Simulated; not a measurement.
Born–Oppenheimer molecular dynamics of CH5ClSi (8 atoms, charge 0, multiplicity 1). It starts at the highest image of a converged band. Of that band: Neighbouring images differ by up to 1.6 eV, so the band resolves the path poorly. A vibrational analysis at the climbing image gives one clearly imaginary mode, 1361i cm⁻¹: a first-order saddle point.

All numbers below come from an electronic-structure code, RKS CAM-B3LYP/6-31G*.

```yaml
ensemble: NVE (velocity Verlet)
time_step: 0.5 fs
steps_asked: 200
starting_velocities_drawn_for: 300 K
seed: 4711
```

First frame:

```xyz
8
Properties=species:S:1:pos:R:3
Si -0.455 -1.165 -0.546
Cl 1.404 -2.056 -0.210
H -0.383 0.195 -1.169
C 0.092 0.864 0.172
H -1.243 -1.267 0.699
H 0.731 0.541 0.995
H -0.810 1.357 0.534
H 0.664 1.532 -0.475
```

**Question.** What does the run give?

**Answer.** All steps were run.

```
steps done                                               : 200
time covered                                             : 100 fs
mean temperature over the second half                    : 2364 K
spread of the potential energy over the second half      : 37.8 meV per atom
mean potential energy of the second half above the start : -200.2 meV per atom
```

The conserved energy stayed within 0.43 meV per atom of its start (net change 0.12 meV per atom), so the integration is sound. The kinetic energy rose, since the run started high on the potential surface and went downhill. A run of 0.1 ps of so small a system gives no equilibrium averages. The orbitals stay closed-shell, which can raise the energy where a bond breaks towards radicals; this wasn't checked here.

**Question.** What happens to the structure?

**Answer.** Between its relaxed ends the band would form Si1–H3, Si1–C4 and break H3–C4. These pairs go: Si1–H3 1.50 → 1.37 Å, Si1–C4 2.22 → 1.93 Å, H3–C4 1.57 → 2.95 Å. In the last frame they stand as after the step (other bonds may differ from the relaxed reactants and products). It ends as one piece, CH5ClSi. Pairs count as bonded within 1.25 times the sum of covalent radii (0.12 Å more for H–H). The details hang on the random start.

**Question.** How do temperature and energy run in time?

**Answer.** 
```json
{"time (fs)": "0", "T (K)": "300", "potential energy less start (eV)": "0.000", "conserved less start (meV/atom)": "0.00"}
{"time (fs)": "3", "T (K)": "179", "potential energy less start (eV)": "0.095", "conserved less start (meV/atom)": "0.16"}
{"time (fs)": "6", "T (K)": "250", "potential energy less start (eV)": "0.039", "conserved less start (meV/atom)": "0.08"}
{"time (fs)": "9", "T (K)": "451", "potential energy less start (eV)": "-0.116", "conserved less start (meV/atom)": "0.15"}
{"time (fs)": "12", "T (K)": "1047", "potential energy less start (eV)": "-0.577", "conserved less start (meV/atom)": "0.20"}
{"time (fs)": "15", "T (K)": "2265", "potential energy less start (eV)": "-1.524", "conserved less start (meV/atom)": "-0.06"}
{"time (fs)": "18", "T (K)": "3175", "potential energy less start (eV)": "-2.231", "conserved less start (meV/atom)": "-0.20"}
{"time (fs)": "21", "T (K)": "3285", "potential energy less start (eV)": "-2.317", "conserved less start (meV/atom)": "-0.22"}
{"time (fs)": "24", "T (K)": "2688", "potential energy less start (eV)": "-1.853", "conserved less start (meV/atom)": "-0.12"}
{"time (fs)": "27", "T (K)": "1801", "potential energy less start (eV)": "-1.164", "conserved less start (meV/atom)": "0.02"}
{"time (fs)": "30", "T (K)": "1488", "potential energy less start (eV)": "-0.921", "conserved less start (meV/atom)": "0.04"}
{"time (fs)": "33", "T (K)": "1942", "potential energy less start (eV)": "-1.273", "conserved less start (meV/atom)": "0.00"}
{"time (fs)": "36", "T (K)": "2709", "potential energy less start (eV)": "-1.871", "conserved less start (meV/atom)": "-0.32"}
{"time (fs)": "39", "T (K)": "2657", "potential energy less start (eV)": "-1.829", "conserved less start (meV/atom)": "-0.13"}
{"time (fs)": "42", "T (K)": "2300", "potential energy less start (eV)": "-1.552", "conserved less start (meV/atom)": "-0.07"}
{"time (fs)": "45", "T (K)": "2165", "potential energy less start (eV)": "-1.446", "conserved less start (meV/atom)": "0.05"}
{"time (fs)": "48", "T (K)": "2458", "potential energy less start (eV)": "-1.676", "conserved less start (meV/atom)": "-0.29"}
{"time (fs)": "51", "T (K)": "2151", "potential energy less start (eV)": "-1.434", "conserved less start (meV/atom)": "0.25"}
{"time (fs)": "54", "T (K)": "2564", "potential energy less start (eV)": "-1.758", "conserved less start (meV/atom)": "-0.24"}
{"time (fs)": "57", "T (K)": "2504", "potential energy less start (eV)": "-1.710", "conserved less start (meV/atom)": "-0.06"}
{"time (fs)": "60", "T (K)": "2302", "potential energy less start (eV)": "-1.553", "conserved less start (meV/atom)": "-0.07"}
{"time (fs)": "63", "T (K)": "2134", "potential energy less start (eV)": "-1.423", "conserved less start (meV/atom)": "-0.03"}
{"time (fs)": "66", "T (K)": "2014", "potential energy less start (eV)": "-1.329", "conserved less start (meV/atom)": "0.02"}
{"time (fs)": "69", "T (K)": "2249", "potential energy less start (eV)": "-1.512", "conserved less start (meV/atom)": "-0.03"}
{"time (fs)": "72", "T (K)": "2667", "potential energy less start (eV)": "-1.837", "conserved less start (meV/atom)": "-0.12"}
{"time (fs)": "75", "T (K)": "2856", "potential energy less start (eV)": "-1.983", "conserved less start (meV/atom)": "-0.02"}
{"time (fs)": "78", "T (K)": "3087", "potential energy less start (eV)": "-2.164", "conserved less start (meV/atom)": "-0.29"}
{"time (fs)": "81", "T (K)": "2360", "potential energy less start (eV)": "-1.599", "conserved less start (meV/atom)": "-0.23"}
{"time (fs)": "84", "T (K)": "1569", "potential energy less start (eV)": "-0.983", "conserved less start (meV/atom)": "0.14"}
{"time (fs)": "87", "T (K)": "1915", "potential energy less start (eV)": "-1.254", "conserved less start (meV/atom)": "-0.20"}
{"time (fs)": "90", "T (K)": "2032", "potential energy less start (eV)": "-1.343", "conserved less start (meV/atom)": "0.02"}
{"time (fs)": "93", "T (K)": "2722", "potential energy less start (eV)": "-1.880", "conserved less start (meV/atom)": "-0.23"}
{"time (fs)": "96", "T (K)": "2905", "potential energy less start (eV)": "-2.024", "conserved less start (meV/atom)": "-0.40"}
{"time (fs)": "99", "T (K)": "2071", "potential energy less start (eV)": "-1.372", "conserved less start (meV/atom)": "0.18"}
```

The run took 3.3 min on 2 threads of Intel(R) Xeon(R) 6975P-C (Granite Rapids), with other jobs on the host, peak memory 0.15 GiB.
